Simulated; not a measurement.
A run for the program: R-PBE0/def2-TZVPPD on H2O (SMILES O) with ghost functions. Files ending in .json are basis or fitting sets from the Basis Set Exchange.

Input:
```yaml
crystal:
  periodic: [false, false, false]
  atoms:
    - {symbol: O, position_ang: [-0.16628494, 0.15741718, 0.82802201]}
    - {symbol: H, position_ang: [0.75648328, -0.03766400, 1.03932364]}
    - {symbol: H, position_ang: [-0.13800862, 0.95276753, 0.28652938]}
basis:
  gaussian:
    orbitals: def2-TZVPPD.json
    ghost_atoms:
      - {symbol: C, position_ang: [0.66592505, -0.01107050, 4.06066204]}
      - {symbol: Br, position_ang: [2.39510863, -0.15416610, 3.13730205]}
      - {symbol: H, position_ang: [0.73912860, 0.82364750, 4.74841008]}
      - {symbol: H, position_ang: [0.50662598, -0.94548459, 4.58654285]}
      - {symbol: H, position_ang: [-0.08373926, 0.15560539, 3.29498854]}
hamiltonian:
  xc: {name: PBE0}
scf: {lower_state_search: off}
```

The log:

```
WARN dft: RAYON_NUM_THREADS=1 ignored (pool sized by the plan → 1); use --threads N
Functional definition: PBE0
these checks for a lower state are left out or cut short: stability, starts, cluster_reference, orbital_swaps, neighbouring_geometries, increment
integrals: 0.12 GiB planned
1028 factors; their error is unknown
mean field: 0.99 GiB planned
mean field evaluation 1: about -2074.4802 eV, gradient 5.0e1 eV
mean field evaluation 2: about -2067.1747 eV, gradient 8.1e1 eV
mean field evaluation 4: about -2078.4889 eV, gradient 2.8e-1 eV
mean field evaluation 8: about -2078.4945 eV, gradient 2.2e-1 eV
mean field -2078.49450814 eV, -76.3832643201 hartree, gradient 6.3e-6 eV, S^2 0.000000; 0 other end points of the search recorded, 0 dependent functions left out
reference -2078.49453688 eV, -76.3832653761 hartree; 5, 5 occupied and 214, 214 virtual orbitals, 1028 factors
Total energy: -2078.49453688 eV, -76.3832653761 hartree
Checks for a lower state left out: stability, starts, cluster_reference, orbital_swaps, neighbouring_geometries, increment
```

The run converged.

Cost: roughly 4 core-seconds.
